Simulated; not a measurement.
Cost and result for the atomization energy of C$_{3}$H$_{4}$ClNO (`ClC1=NCCO1`) (10 atoms, 10 bonds).

Z-matrix (Å, degrees):
```
C
C 1 1.542
N 1 1.460 2 104.9
H 1 1.093 2 112.6 3 -119.1
H 1 1.092 2 112.5 3 119.2
O 2 1.442 1 103.9 3 0.8
H 2 1.091 1 113.7 3 -116.1
H 2 1.091 1 113.8 3 117.9
C 3 1.257 1 105.4 2 -0.6
Cl 9 1.700 3 125.2 1 -179.8
```

The species carries charge 0 and has multiplicity 1. Geometry: relaxed with PBE0-D4/def2-TZVP. Program: an electronic-structure code. All runs use 4 threads of an Arm Neoverse V2 on a shared host. Times are those of one run each, without the atoms' runs, and a repeat can differ threefold. Electronic energies, without spin–orbit coupling; frozen cores. CCSD(T)/CBS adds CCSD(T) − MP2 in def2-TZVPP to the MP2 limit, and its time is that of the two runs behind it. T1 = 0.013. B3LYP takes the VWN-RPA correlation (the form of Gaussian; ORCA's B3LYP/G).

CCSD(T)/CBS is a level of theory with its own doubt, some kJ/mol a heavy atom from the limit and from the frozen cores, so smaller differences don't rank the functionals.

```csv
level,functions,wall time
revPBE-D4/def2-TZVPP,253,2.3 s
BLYP-D4/def2-TZVPP,253,2.5 s
PBE0-D4/def2-TZVPP,253,3.7 s
BHLYP-D4/def2-TZVPP,253,4 s
B3LYP-D4/def2-TZVPP (with forces),253,6 s
r2SCANh-D4/def2-TZVPP,253,6 s
B2PLYP/def2-TZVPP,253,6.5 s
PBE-QIDH/def2-TZVPP,253,7 s
CCSD(T)/def2-SVP,108,7 s
ωB97X-V/def2-TZVPP,253,9.5 s
MP2/def2-QZVPP,475,31 s
CCSD(T)/def2-TZVPP,253,3.3 min
CCSD(T)/CBS(def2),–,3.8 min
```

Problem. What atomization energy does each give, and how far from CCSD(T)/CBS? (Best estimate.)

Solution. The program gave:
```json
{"level": "revPBE-D4/def2-TZVPP", "atomization (kJ/mol)": "4168.8", "difference from CCSD(T)/CBS": "70.1", "per bond": "7.0"}
{"level": "BLYP-D4/def2-TZVPP", "atomization (kJ/mol)": "4136.5", "difference from CCSD(T)/CBS": "37.8", "per bond": "3.8"}
{"level": "PBE0-D4/def2-TZVPP", "atomization (kJ/mol)": "4170.7", "difference from CCSD(T)/CBS": "72.0", "per bond": "7.2"}
{"level": "BHLYP-D4/def2-TZVPP", "atomization (kJ/mol)": "3919.8", "difference from CCSD(T)/CBS": "-178.9", "per bond": "-17.9"}
{"level": "B3LYP-D4/def2-TZVPP (with forces)", "atomization (kJ/mol)": "4105.7", "difference from CCSD(T)/CBS": "7.0", "per bond": "0.7"}
{"level": "r2SCANh-D4/def2-TZVPP", "atomization (kJ/mol)": "4091.9", "difference from CCSD(T)/CBS": "-6.8", "per bond": "-0.7"}
{"level": "B2PLYP/def2-TZVPP", "atomization (kJ/mol)": "4065.2", "difference from CCSD(T)/CBS": "-33.5", "per bond": "-3.3"}
{"level": "PBE-QIDH/def2-TZVPP", "atomization (kJ/mol)": "4105.4", "difference from CCSD(T)/CBS": "6.7", "per bond": "0.7"}
{"level": "CCSD(T)/def2-SVP", "atomization (kJ/mol)": "3879.4", "difference from CCSD(T)/CBS": "-219.3", "per bond": "-21.9"}
{"level": "ωB97X-V/def2-TZVPP", "atomization (kJ/mol)": "4132.6", "difference from CCSD(T)/CBS": "33.9", "per bond": "3.4"}
{"level": "MP2/def2-QZVPP", "atomization (kJ/mol)": "4180.0", "difference from CCSD(T)/CBS": "81.3", "per bond": "8.1"}
{"level": "CCSD(T)/def2-TZVPP", "atomization (kJ/mol)": "3977.3", "difference from CCSD(T)/CBS": "-121.4", "per bond": "-12.1"}
{"level": "CCSD(T)/CBS(def2)", "atomization (kJ/mol)": "4098.7", "difference from CCSD(T)/CBS": "0.0", "per bond": "0.0"}
```

At CCSD(T), def2-SVP lies −219.3 kJ/mol from the extrapolated value and def2-TZVPP −121.4 kJ/mol: correlation converges slowly with the basis, and small sets miss more of it in the bonded molecule than in its fragments. From BLYP to BHLYP (50 % exact exchange), in def2-TZVPP and without D4, the atomization energy moves by −190.8 kJ/mol: exact exchange takes away binding that semilocal exchange gives to molecules. The D4 term adds +36.6 kJ/mol with B3LYP and +19.0 kJ/mol with PBE0; it sums over pairs of atoms, weighted by their polarisabilities, and B3LYP, whose exchange is more repulsive, gets the larger term.
